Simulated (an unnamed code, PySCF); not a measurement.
Wanted: the gas-phase enthalpy of formation of CCF [fluoroethane] at 298 K. Reaction (SMILES): CCF [fluoroethane] + C (CH4) → CC (C2H6) [ethane] + CF (CH3F) [fluoromethane]; bond separation energy.

Structures are relaxed separately at B3LYP-D3(BJ)/def2-TZVP in the unnamed code. Cores are frozen in the correlated levels unless marked. UHF or UKS for open shells. No spin-orbit coupling. No relativistic terms. Basis-set limits of correlation are two-point, X^-3; Hartree-Fock from the larger set. [CCSD(T)-MP2]/basis is that difference in the basis named. Thermal terms are rigid-rotor harmonic-oscillator values from B3LYP-D3(BJ) frequencies (unnamed code or PySCF) at 298.15 K and 1 atm. 1 Eh = 627.5095 kcal/mol. PBE is always shown; the other two functionals were drawn at random. The atomisation route leaves out scalar relativity and anharmonic zero-point terms, the atoms' spin-orbit terms, and in the frozen-core level the core correlation. Atomic data: G2/97 table in ASE.

Tabulated enthalpies of formation of the partners: C (CH4) -17.8 kcal/mol, ATcT 1.112; CC (C2H6) -20.0 kcal/mol, ATcT 1.112; CF (CH3F) -56.5 kcal/mol, ATcT 1.112.

| level | computed ΔH of the reaction (kcal/mol) | ΔHf by atomisation and measured atoms (kcal/mol) |
|---|---|---|
| PBE/def2-TZVPD (unnamed code) | 6.4 | -75.7 |
| r2SCAN-D4/def2-TZVPD (unnamed code + dftd4) | 7.0 | -65.0 |
| wB97M-V/def2-TZVPD (unnamed code) | 6.6 | -65.3 |
| RI-MP2/CBS(cc-pVTZ,cc-pVQZ)+[CCSD(T)-MP2]/cc-pVTZ (unnamed code) | 6.5 | -65.5 |

Derive ΔHf from the reaction at each level, and compare how far the levels part by the two routes.


The partners sum to -58.7 kcal/mol (products minus other reactants), so ΔHf = (-58.7 - ΔH):
- PBE/def2-TZVPD: -65.1; errors +0.0 by the reaction, -10.6 by atomisation
- r2SCAN-D4/def2-TZVPD: -65.7; errors -0.6 by the reaction, +0.1 by atomisation
- wB97M-V/def2-TZVPD: -65.3; errors -0.2 by the reaction, -0.2 by atomisation
- RI-MP2/CBS(cc-pVTZ,cc-pVQZ)+[CCSD(T)-MP2]/cc-pVTZ: -65.2; errors -0.1 by the reaction, -0.4 by atomisation
All levels span 0.6 kcal/mol by the reaction and 10.7 by atomisation; without PBE they span 0.5 and 0.5. The errors are against the measured -65.1 kcal/mol (ATcT 1.112).
